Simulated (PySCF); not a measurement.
Computed data sheet: `C[CH]C#N` [radical]

Compound: C₃H₄N (doublet state).
SMILES with atom numbers: `[CH3:1][CH:2][C:3]#[N:4]` (hydrogens: H5, H6, H7 on C1; H8 on C2)

**GFN2-xTB geometry**

```
Point group of the GFN2-xTB geometry                  : Cs
Rotational constants A, B, C of the GFN2-xTB geometry : 39.938, 4.702, 4.318 GHz
```

**UKS B3LYP, pcH-1 on C H N, non-relativistic, mean-field spin-orbit, GIAO (PySCF)**

```
Isotropic g value                                                      : 2.00303
Principal g values                                                     : 2.00222, 2.00330, 2.00358
Spin squared ⟨S²⟩                                                      : 0.765
Largest Mulliken spin population                                       : 0.83 on C2
Largest isotropic hyperfine couplings (means over sets of like nuclei) : 13C +70.8 (C2), 1H +67.3 (H5/H6/H7), 13C -60.7 (C3), 1H -55.4 (H8), 13C -28.9 (C1) MHz
```

Monoisotopic mass (most abundant isotopes): 54.0344 u.

At 9.50 GHz, hν = g·μB·B₀ (B₀ the magnetic field) puts the centre of the isotropic spectrum, to first order, at 338.9 mT. ⟨S²⟩ is 0.015 above the pure-spin value S(S + 1) = 0.75. g_iso is shifted by about +710 ppm from the free-electron value 2.002319; the principal values span 0.0014. With B = h/(8π²I), that is 505.379 GHz u Å² over I, the principal moments of inertia are 12.7, 107.5 and 117.0 u Å² (most abundant isotopes); the inertial defect Ic − Ia − Ib is -3.2 u Å² (zero for a rigid planar frame, negative otherwise). The rotational constants make it an asymmetric top with κ = (2B − A − C)/(A − C) = -0.98, nearer the prolate limit (−1).

Isolated species at its GFN2-xTB geometry, gas phase. Hyperfine couplings depend on the geometry, which wasn't re-optimised at a DFT level. Couplings of like nuclei are plain means over topologically equivalent atoms, as if these changed places fast (by rotation of a methyl-like group, say); in this geometry the members of some sets differ.

Cost: the PySCF run behind this (8 atoms in its input) took 15 s on one thread (processor not recorded).
